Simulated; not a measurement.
`FCOC(F)Cl`. The species carries charge 0 and has multiplicity 1.

Z-matrix (Å, degrees):
```
C
O 1 1.389
F 1 1.370 2 110.3
H 1 1.089 2 106.2 3 117.7
H 1 1.094 2 111.8 3 -119.7
C 2 1.371 1 114.4 3 72.7
F 6 1.358 2 110.1 1 71.7
Cl 6 1.756 2 107.9 1 -169.2
H 6 1.091 2 113.0 1 -49.1
```

(1) List the harmonic frequencies (cm⁻¹, unscaled) at PBE0-D4/def2-TZVP. (Estimate.)

(2) Is this a minimum?

(3) Give the ideal-gas thermochemistry at 298.15 K and 1 bar (rigid rotor, harmonic oscillator; point group C1, symmetry number 1).

(4) Rotational constants (cm⁻¹)?

## Answers

(1) Computed: 49, 118, 248, 327, 415, 539, 640, 870, 1039, 1058, 1082, 1150, 1205, 1295, 1343, 1371, 1446, 1524, 3074, 3118, 3159.

(2) Yes, all 21 modes are real.

(3) Zero-point energy 150.0 kJ/mol; H(298) − E = 168.5 kJ/mol; entropy 340.1 J/(mol·K), of which translation 168.2, rotation 115.6, vibration 56.3; G(298) − E = 67.0 kJ/mol. Modes under 100 cm⁻¹ are hindered rotations or soft bends, so the harmonic entropy is rough.

(4) 0.1888, 0.05322, 0.04638.

Wall times of runs on this molecule (9 atoms): PBE0-D4/def2-TZVP relaxation, 31 s; PBE0-D4/def2-TZVP vibrational analysis, 2.5 min. They ran on 4 threads of Arm Neoverse V1. The hosts were shared with other jobs. The program was a development build.
